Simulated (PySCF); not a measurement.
Donors bound to Ga(CH3)3. All species are isolated molecules in the gas phase. One relaxed conformer stands for each flexible species; it need not be the lowest. Strings in code marks are SMILES.

Computed with M06-2X/def2-TZVP // PBE0-D3(BJ)/def2-SVP run with PySCF. All candidates: neutral, multiplicity 1. Delta-SCF ions had no search for a lower state. Excitations are Tamm–Dancoff values on a coarser integration grid. The basis has no diffuse functions, so Rydberg states are missing or too high.

```
Quantity                                  Result
--------------------------------------  --------
HOMO                                    -7.99 eV
vertical ionisation energy (Delta-SCF)   8.93 eV
S1 excitation (TDA)                      6.75 eV
```

Question: Name which member has these values.
(A) [Ga(CH3)3(O(CH3)2)]
(B) `CC#N`
(C) `C#N`
(D) [Ga(CH3)3(NH3)]

Answer: A, [Ga(CH3)3(O(CH3)2)]. The others give `C#N`: -11.78 eV, 13.66 eV, 7.19 eV; [Ga(CH3)3(NH3)]: -7.89 eV, 8.87 eV, 6.16 eV; `CC#N`: -10.82 eV, 12.36 eV, 7.20 eV
